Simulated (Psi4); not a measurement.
# PBE/def2-SVPD run of C2H5N (aziridine), part 2 of 2

Psi4 1.11. Earlier steps stand in the parts before.

**3. The doublet cation: the energy at UPBE/def2-SVPD**

The input, job.inp:

```
memory 1600 mb

molecule system {
  1 2
  C
  C 1 R2
  N 1 R3 2 A3
  H 1 R4 3 A4 2 D4
  H 1 R5 4 A5 3 D5
  H 2 R6 3 A6 1 D6
  H 2 R7 6 A7 3 D7
  H 3 R8 1 A8 5 D8

  R2 = 1.474395
  R3 = 1.45824
  A3 = 59.63293
  R4 = 1.085386
  A4 = 118.83205
  D4 = 107.1674
  R5 = 1.084355
  A5 = 114.75786
  D5 = -141.53611
  R6 = 1.084356
  A6 = 114.89004
  D6 = 111.35062
  R7 = 1.085381
  A7 = 114.76014
  D7 = -143.07604
  R8 = 1.013479
  A8 = 110.35909
  D8 = 146.09602
  symmetry c1
}

set {
  basis def2-SVPD
  reference uks
  puream true
  e_convergence 1e-09
  d_convergence 1e-08
  scf_type pk
  dft_radial_points 99
  dft_spherical_points 590
  maxiter 100
}

e_tot, wfn = energy("pbe", return_wfn=True)
oeprop(wfn, "QUADRUPOLE", "DIPOLE", "WIBERG_LOWDIN_INDICES", title="PBE")
print_variables()
```

The run is started by

```console
$ psi4 -i job.inp -o job.out -n 1
```

job.out:

```text
Psi4 1.11 release

   => Loading Basis Set <=

    Name: DEF2-SVPD
    Role: ORBITAL
    Keyword: BASIS

         ---------------------------------------------------------
                                   SCF
                              UKS Reference
                        1 Threads,   1525 MiB Core
         ---------------------------------------------------------

  ==> Geometry <==

    Molecular point group: c1
    Full point group: C1

    Geometry (in Angstrom), charge = 1, multiplicity = 2:

       Center              X                  Y                   Z               Mass
    ------------   -----------------  -----------------  -----------------  -----------------
         C            0.021357561715    -0.423886513853    -0.737196844815    12.000000000000
         C            0.021357561715    -0.423886513853     0.737198155185    12.000000000000
         N            0.021357561715     0.834289320486    -0.000001166934    14.003074004430
         H           -0.887117583054    -0.733615036960    -1.243955093200     1.007825032230
         H            0.937487845880    -0.636703892028    -1.276863252892     1.007825032230
         H            0.937488394737    -0.636611640244     1.276902011132     1.007825032230
         H           -0.887129609801    -0.733633675846     1.243912739531     1.007825032230
         H           -0.906080147863     1.242944405202     0.000004206854     1.007825032230

  Running in c1 symmetry.

  Rotational constants: A =      0.77612  B =      0.71500  C =      0.45512 [cm^-1]
  Rotational constants: A =  23267.48880  B =  21435.13152  C =  13644.13662 [MHz]
  Nuclear repulsion =   76.577793523299334

  Charge       = 1
  Multiplicity = 2
  Electrons    = 23
  Nalpha       = 12
  Nbeta        = 11

  ==> Algorithm <==

  SCF Algorithm Type is PK.
  DIIS enabled.
  MOM disabled.
  Fractional occupation disabled.
  Guess Type is SAD.
  Energy threshold   = 1.00e-09
  Density threshold  = 1.00e-08
  Integral threshold = 1.00e-12

  ==> Primary Basis <==

  Basis Set: DEF2-SVPD
    Blend: DEF2-SVPD
    Number of shells: 44
    Number of basis functions: 100
    Number of Cartesian functions: 106
    Spherical Harmonics?: true
    Max angular momentum: 2

  ==> DFT Potential <==

   => LibXC <=

    Version 7.1.2

   => Composite Functional: PBE <=

    PBE GGA Exchange-Correlation Functional

    Deriv               =              1
    GGA                 =           TRUE
    Meta                =          FALSE

    Exchange Hybrid     =          FALSE
    MP2 Hybrid          =          FALSE

   => Exchange Functionals <=

    1.0000     XC_GGA_X_PBE

   => Correlation Functionals <=

    1.0000     XC_GGA_C_PBE

   => LibXC Density Thresholds  <==

    XC_GGA_C_PBE:  1.00E-12
    XC_GGA_X_PBE:  1.00E-15

   => Molecular Quadrature <=

    Radial Scheme          =       TREUTLER
    Pruning Scheme         =           NONE
    Nuclear Scheme         =       TREUTLER

    Blocking Scheme        =         OCTREE
    BS radius alpha        =              1
    Pruning alpha          =              1
    Radial Points          =             99
    Spherical Points       =            590
    Total Points           =         444816
    Total Blocks           =           3205
    Max Points             =            256
    Max Functions          =            100
    Weights Tolerance      =       1.00E-15

  ==> Integral Setup <==

  Using in-core PK algorithm.
   Calculation information:
      Number of atoms:                   8
      Number of AO shells:              44
      Number of primitives:             72
      Number of atomic orbitals:       106
      Number of basis functions:       100

      Integral cutoff                 1.00e-12
      Number of threads:                 1

  Performing in-core PK
  Using 25507550 doubles for integral storage.
  We computed 490501 shell quartets total.
  Whereas there are 490545 unique shell quartets.

  ==> DiskJK: Disk-Based J/K Matrices <==

    J tasked:                  Yes
    K tasked:                   No
    wK tasked:                  No
    Memory [MiB]:              762
    Schwarz Cutoff:          1E-12

  Cached 25.0% of DFT collocation blocks in 0.309 [GiB].

  Minimum eigenvalue in the overlap matrix is 1.3752974474E-04.
  Reciprocal condition number of the overlap matrix is 1.3860342978E-05.
    Using symmetric orthogonalization.

  ==> Pre-Iterations <==

  SCF Guess: Superposition of Atomic Densities via on-the-fly atomic UHF (no occupation information).

   -------------------------
    Irrep   Nso     Nmo
   -------------------------
     A        100     100
   -------------------------
    Total     100     100
   -------------------------

  ==> Iterations <==

                        Total Energy        Delta E     RMS |[F,P]|

   @UKS iter SAD:  -133.41617107998417   -1.33416e+02   0.00000e+00
   @UKS iter   1:  -133.12748325968045    2.88688e-01   5.81936e-03 DIIS/ADIIS
   @UKS iter   2:  -132.73604682450986    3.91436e-01   9.93599e-03 DIIS/ADIIS
   @UKS iter   3:  -133.25194853741601   -5.15902e-01   3.28361e-03 DIIS/ADIIS
   @UKS iter   4:  -133.30068909205548   -4.87406e-02   7.63396e-04 DIIS/ADIIS
   @UKS iter   5:  -133.30326129133599   -2.57220e-03   2.18389e-04 DIIS/ADIIS
   @UKS iter   6:  -133.30349992471085   -2.38633e-04   1.98751e-05 DIIS
   @UKS iter   7:  -133.30350204872593   -2.12402e-06   4.64235e-06 DIIS
   @UKS iter   8:  -133.30350216693435   -1.18208e-07   1.79934e-06 DIIS
   @UKS iter   9:  -133.30350218654496   -1.96106e-08   2.38954e-07 DIIS
   @UKS iter  10:  -133.30350218694775   -4.02792e-10   1.80555e-07 DIIS
   @UKS iter  11:  -133.30350218710890   -1.61151e-10   7.89077e-08 DIIS
   @UKS iter  12:  -133.30350218714290   -3.39924e-11   2.48290e-08 DIIS
   @UKS iter  13:  -133.30350218714634   -3.43903e-12   3.35565e-09 DIIS
  Energy and wave function converged.

  ==> Post-Iterations <==

   Electrons on quadrature grid:
      Nalpha   =   11.9999993170 ; deviation = -6.830e-07
      Nbeta    =   10.9999994493 ; deviation = -5.507e-07
      Ntotal   =   22.9999987663 ; deviation = -1.234e-06

   @Spin Contamination Metric:   2.145304952E-03
   @S^2 Expected:                7.500000000E-01
   @S^2 Observed:                7.521453050E-01
   @S   Expected:                5.000000000E-01
   @S   Observed:                5.000000000E-01

    Orbital Energies [Eh]
    ---------------------

    Alpha Occupied:

       1A    -14.368027     2A    -10.208543     3A    -10.208420
       4A     -1.198558     5A     -0.896161     6A     -0.825258
       7A     -0.763050     8A     -0.717279     9A     -0.619579
      10A     -0.592603    11A     -0.591533    12A     -0.558875

    Alpha Virtual:

      13A     -0.209128    14A     -0.199493    15A     -0.171955
      16A     -0.153784    17A     -0.146981    18A     -0.091401
      19A     -0.082676    20A     -0.060847    21A     -0.049655
      22A     -0.031479    23A     -0.026099    24A     -0.022264
      25A     -0.011188    26A      0.006145    27A      0.021789
      28A      0.035850    29A      0.048465    30A      0.098162
      31A      0.106041    32A      0.112461    33A      0.144754
      34A      0.163321    35A      0.167084    36A      0.171421
      37A      0.195122    38A      0.206289    39A      0.208822
      40A      0.219765    41A      0.241537    42A      0.249483
      43A      0.254576    44A      0.258270    45A      0.269487
      46A      0.284241    47A      0.306261    48A      0.324440
      49A      0.342056    50A      0.370447    51A      0.393414
      52A      0.440708    53A      0.483548    54A      0.526875
      55A      0.572139    56A      0.576203    57A      0.629704
      58A      0.644858    59A      0.691776    60A      0.717962
      61A      0.738299    62A      0.792610    63A      0.807606
      64A      0.864369    65A      0.892025    66A      0.903173
      67A      1.030928    68A      1.115144    69A      1.141510
      70A      1.170013    71A      1.277876    72A      1.288236
      73A      1.313627    74A      1.383035    75A      1.453431
      76A      1.457242    77A      1.510733    78A      1.563126
      79A      1.621183    80A      1.652990    81A      1.670813
      82A      1.770912    83A      1.788676    84A      1.813074
      85A      1.847001    86A      1.852487    87A      1.936948
      88A      2.077523    89A      2.140570    90A      2.155141
      91A      2.318047    92A      2.353023    93A      2.451086
      94A      2.536896    95A      2.593490    96A      2.695754
      97A      2.711386    98A      2.756983    99A      2.889404
     100A      3.065277

    Beta Occupied:

       1A    -14.353275     2A    -10.206823     3A    -10.206698
       4A     -1.182133     5A     -0.878100     6A     -0.817820
       7A     -0.751015     8A     -0.695995     9A     -0.607588
      10A     -0.585905    11A     -0.575255

    Beta Virtual:

      12A     -0.498195    13A     -0.203715    14A     -0.185049
      15A     -0.164109    16A     -0.148462    17A     -0.143975
      18A     -0.087852    19A     -0.075462    20A     -0.058550
      21A     -0.047242    22A     -0.023665    23A     -0.019157
      24A     -0.016798    25A     -0.005077    26A      0.013213
      27A      0.026488    28A      0.047257    29A      0.054130
      30A      0.104059    31A      0.111467    32A      0.116155
      33A      0.148489    34A      0.168731    35A      0.170053
      36A      0.173331    37A      0.197130    38A      0.209229
      39A      0.210397    40A      0.221665    41A      0.246254
      42A      0.252735    43A      0.256580    44A      0.262011
      45A      0.276821    46A      0.287208    47A      0.313810
      48A      0.328307    49A      0.351705    50A      0.382904
      51A      0.397646    52A      0.443127    53A      0.491835
      54A      0.534787    55A      0.581457    56A      0.585763
      57A      0.634230    58A      0.654182    59A      0.696604
      60A      0.725792    61A      0.743496    62A      0.800770
      63A      0.810774    64A      0.869674    65A      0.909025
      66A      0.934628    67A      1.035961    68A      1.126456
      69A      1.150979    70A      1.182955    71A      1.285221
      72A      1.298024    73A      1.326063    74A      1.392584
      75A      1.459635    76A      1.464535    77A      1.519884
      78A      1.569083    79A      1.631744    80A      1.663654
      81A      1.679332    82A      1.785377    83A      1.794557
      84A      1.829627    85A      1.857565    86A      1.870498
      87A      1.947571    88A      2.084470    89A      2.153474
      90A      2.166532    91A      2.352759    92A      2.374640
      93A      2.457175    94A      2.550657    95A      2.604329
      96A      2.706406    97A      2.733471    98A      2.775697
      99A      2.894985   100A      3.097458

    Final Occupation by Irrep:
              A
    DOCC [    11 ]
    SOCC [     1 ]
    NA   [    12 ]
    NB   [    11 ]

  @UKS Final Energy:  -133.30350218714634

   => Energetics <=

    Nuclear Repulsion Energy =             76.5777935232993343
    One-Electron Energy =                -323.6984142969812410
    Two-Electron Energy =                 132.9114519860642929
    DFT Exchange-Correlation Energy =     -19.0943333995287290
    Empirical Dispersion Energy =           0.0000000000000000
    VV10 Nonlocal Energy =                  0.0000000000000000
    Total Energy =                       -133.3035021871463357

  UHF NO Occupations:
  HONO-2 :   10  A 1.9998080
  HONO-1 :   11  A 1.9994837
  HONO-0 :   12  A 1.0000000
  LUNO+0 :   13  A 0.0005163
  LUNO+1 :   14  A 0.0001920
  LUNO+2 :   15  A 0.0001512
  LUNO+3 :   16  A 0.0001195

Computation Completed

Properties will be evaluated at   0.000000,   0.000000,   0.000000 [a0]

Properties computed using the SCF density matrix

 Multipole Moments:

 ------------------------------------------------------------------------------------
     Multipole            Electronic (a.u.)      Nuclear  (a.u.)        Total (a.u.)
 ------------------------------------------------------------------------------------

 L = 1.  Multiply by 2.5417464519 to convert [e a0] to [Debye]
 Dipole X            :          0.3422623           -0.7550541           -0.4127918
 Dipole Y            :          1.3131977           -1.4063961           -0.0931984
 Dipole Z            :         -0.0000202            0.0000006           -0.0000196
 Magnitude           :                                                    0.4231820

 ------------------------------------------------------------------------------------

	total time  =         42 seconds =       0.70 minutes

Properties will be evaluated at   0.000000,   0.000000,   0.000000 [a0]

Properties computed using the PBE density matrix

 Multipole Moments:

 ------------------------------------------------------------------------------------
     Multipole            Electronic (a.u.)      Nuclear  (a.u.)        Total (a.u.)
 ------------------------------------------------------------------------------------

 L = 1.  Multiply by 2.5417464519 to convert [e a0] to [Debye]
 Dipole X            :          0.3422623           -0.7550541           -0.4127918
 Dipole Y            :          1.3131977           -1.4063961           -0.0931984
 Dipole Z            :         -0.0000202            0.0000006           -0.0000196
 Magnitude           :                                                    0.4231820

 L = 2.  Multiply by 1.3450342976 to convert [e a0^2] to [Debye ang]
 Quadrupole XX       :        -24.6707070           14.8606024           -9.8101046
 Quadrupole XY       :          2.4673568           -3.5789353           -1.1115786
 Quadrupole XZ       :         -0.0001408            0.0001994            0.0000586
 Quadrupole YY       :        -47.5665852           37.3548181          -10.2117672
 Quadrupole YZ       :         -0.0001992            0.0003431            0.0001439
 Quadrupole ZZ       :        -55.4903271           45.9850430           -9.5052841
 Traceless XX        :         17.9051661          -17.8728854            0.0322807
 Traceless YY        :         -4.9907121            4.6213302           -0.3693819
 Traceless ZZ        :        -12.9144540           13.2515552            0.3371012

 ------------------------------------------------------------------------------------

  Wiberg Bond Indices using Orthogonal Lowdin Orbitals:

  Total Bond Index:
  Irrep: 1 Size: 8 x 8

                 1                   2                   3                   4                   5

    1     0.00000000000000     1.17868823927215     1.45011189377958     0.83668067717429     0.82634948231436
    2     1.17868823927215     0.00000000000000     1.45010465369356     0.14796169608180     0.14446241661113
    3     1.45011189377958     1.45010465369356     0.00000000000000     0.13756918780809     0.15876007065757
    4     0.83668067717429     0.14796169608180     0.13756918780809     0.00000000000000     0.12648821844080
    5     0.82634948231436     0.14446241661113     0.15876007065757     0.12648821844080     0.00000000000000
    6     0.14445940250388     0.82635121199160     0.15876158531283     0.00958905351690     0.02160977730127
    7     0.14796430017116     0.83668772041396     0.13756786217788     0.01935980136541     0.00958930527840
    8     0.15818527072626     0.15818379589567     0.98010568184653     0.02367735171502     0.01102403630199

                 6                   7                   8

    1     0.14445940250388     0.14796430017116     0.15818527072626
    2     0.82635121199160     0.83668772041396     0.15818379589567
    3     0.15876158531283     0.13756786217788     0.98010568184653
    4     0.00958905351690     0.01935980136541     0.02367735171502
    5     0.02160977730127     0.00958930527840     0.01102403630199
    6     0.00000000000000     0.12648633917827     0.01102427290799
    7     0.12648633917827     0.00000000000000     0.02367774130076
    8     0.01102427290799     0.02367774130076     0.00000000000000

  Alpha Contribution:
  Irrep: 1 Size: 8 x 8

                 1                   2                   3                   4                   5

    1     0.00000000000000     0.62198702350147     0.72623424871740     0.42600413241374     0.43263858108281
    2     0.62198702350147     0.00000000000000     0.72623383165176     0.07369635169616     0.07185733465090
    3     0.72623424871740     0.72623383165176     0.00000000000000     0.06791602726441     0.07405609203098
    4     0.42600413241374     0.07369635169616     0.06791602726441     0.00000000000000     0.06459982096289
    5     0.43263858108281     0.07185733465090     0.07405609203098     0.06459982096289     0.00000000000000
    6     0.07185542279163     0.43263570872794     0.07405933430985     0.00413203761252     0.00845034918736
    7     0.07369852261184     0.42600499336615     0.06791603972756     0.00976658571542     0.00413232255945
    8     0.07574496914635     0.07574462619333     0.52470881808090     0.01163546080285     0.00531151164524

                 6                   7                   8

    1     0.07185542279163     0.07369852261184     0.07574496914635
    2     0.43263570872794     0.42600499336615     0.07574462619333
    3     0.07405933430985     0.06791603972756     0.52470881808090
    4     0.00413203761252     0.00976658571542     0.01163546080285
    5     0.00845034918736     0.00413232255945     0.00531151164524
    6     0.00000000000000     0.06459856969933     0.00531174208489
    7     0.06459856969933     0.00000000000000     0.01163571091863
    8     0.00531174208489     0.01163571091863     0.00000000000000

  Beta Contribution:
  Irrep: 1 Size: 8 x 8

                 1                   2                   3                   4                   5

    1     0.00000000000000     0.55670121577067     0.72387764506219     0.41067654476055     0.39371090123156
    2     0.55670121577067     0.00000000000000     0.72387082204180     0.07426534438564     0.07260508196023
    3     0.72387764506219     0.72387082204180     0.00000000000000     0.06965316054367     0.08470397862658
    4     0.41067654476055     0.07426534438564     0.06965316054367     0.00000000000000     0.06188839747791
    5     0.39371090123156     0.07260508196023     0.08470397862658     0.06188839747791     0.00000000000000
    6     0.07260397971225     0.39371550326366     0.08470225100298     0.00545701590439     0.01315942811391
    7     0.07426577755932     0.41068272704781     0.06965182245032     0.00959321564999     0.00545698271895
    8     0.08244030157991     0.08243916970234     0.45539686376562     0.01204189091217     0.00571252465674

                 6                   7                   8

    1     0.07260397971225     0.07426577755932     0.08244030157991
    2     0.39371550326366     0.41068272704781     0.08243916970234
    3     0.08470225100298     0.06965182245032     0.45539686376562
    4     0.00545701590439     0.00959321564999     0.01204189091217
    5     0.01315942811391     0.00545698271895     0.00571252465674
    6     0.00000000000000     0.06188776947894     0.00571253082310
    7     0.06188776947894     0.00000000000000     0.01204203038212
    8     0.00571253082310     0.01204203038212     0.00000000000000

  Atomic Valences:

 #  #
 Irrep: 1
      1:    4.742439265941675
      2:    4.742439733959866
      3:    4.472980935276037
      4:    1.301325986102313
      5:    1.298283306905517
      6:    1.298281642712724
      7:    1.301333069885828
      8:    1.365878150694199

  Variable Map:
  ----------------------------------------------------------------------------
  "CURRENT ENERGY"              =>    -133.303502187146
  "CURRENT REFERENCE ENERGY"    =>    -133.303502187146
  "DD SOLVATION ENERGY"         =>       0.000000000000
  "DFT FUNCTIONAL TOTAL ENERGY" =>    -133.303502187146
  "DFT TOTAL ENERGY"            =>    -133.303502187146
  "DFT VV10 ENERGY"             =>       0.000000000000
  "DFT XC ENERGY"               =>     -19.094333399529
  "GRID ELECTRONS ALPHA"        =>      11.999999317018
  "GRID ELECTRONS BETA"         =>      10.999999449258
  "GRID ELECTRONS TOTAL"        =>      22.999998766276
  "NUCLEAR REPULSION ENERGY"    =>      76.577793523299
  "ONE-ELECTRON ENERGY"         =>    -323.698414296981
  "PCM POLARIZATION ENERGY"     =>       0.000000000000
  "PE ENERGY"                   =>       0.000000000000
  "SCF ITERATION ENERGY"        =>    -133.303502187146
  "SCF ITERATIONS"              =>      13.000000000000
  "SCF TOTAL ENERGY"            =>    -133.303502187146
  "TWO-ELECTRON ENERGY"         =>     132.911451986064
  "XC GRID RADIAL POINTS"       =>      99.000000000000
  "XC GRID SPHERICAL POINTS"    =>     590.000000000000
  "XC GRID TOTAL POINTS"        =>  444816.000000000000

  Array Variable Map:
  ----------------------------------------------------------------------------
  "CURRENT DIPOLE"              =>      -0.412791828442 ... -0.000019575482 1 by 3
  "PBE DIPOLE"                  =>      -0.412791828442 ... -0.000019575482 1 by 3
  "PBE QUADRUPOLE"              =>      -9.810104611674 ... -9.505284112351 1 by 6
  "SCF DIPOLE"                  =>      -0.412791828442 ... -0.000019575482 1 by 3
  "SCF TOTAL ENERGIES"          =>    -133.416171079984 ... -133.303502187146 1 by 14

    Psi4 run time: 0:00:42.44
```

It took 44 s on 1 thread of Intel Xeon at 2.70GHz, shared host; peak memory 0.74 GiB.

**4. Summary of results**

The summary covers parts 1 to 2.

At PBE/def2-SVPD:

| quantity | value |
| --- | --- |
| singlet C2H5N: total energy | -133.65993 Eh |
| singlet C2H5N: dipole moment | 1.61 D |
| singlet C2H5N: HOMO energy | -5.78 eV |
| singlet C2H5N: LUMO energy | 0.18 eV |
| singlet C2H5N: HOMO–LUMO gap | 5.96 eV |
| singlet C2H5N: largest force on an atom | 0.568 eV/Å |
| doublet cation: total energy | -133.30350 Eh |
| doublet cation: HOMO energy (highest over α and β) | -15.21 eV |
| doublet cation: LUMO energy (lowest over α and β) | -13.56 eV |
| doublet cation: ⟨S²⟩ | 0.752 |
| vertical ionisation energy (to the doublet cation) | 9.699 eV |

**Reading.** Removing an electron at fixed nuclei costs 9.70 eV (224 kcal/mol). The largest force (singlet C2H5N) is 0.57 eV/Å: the shape isn't a stationary point for this species at this level. The negative HOMO energy of the first species, 5.78 eV, lies 3.92 eV below that difference.
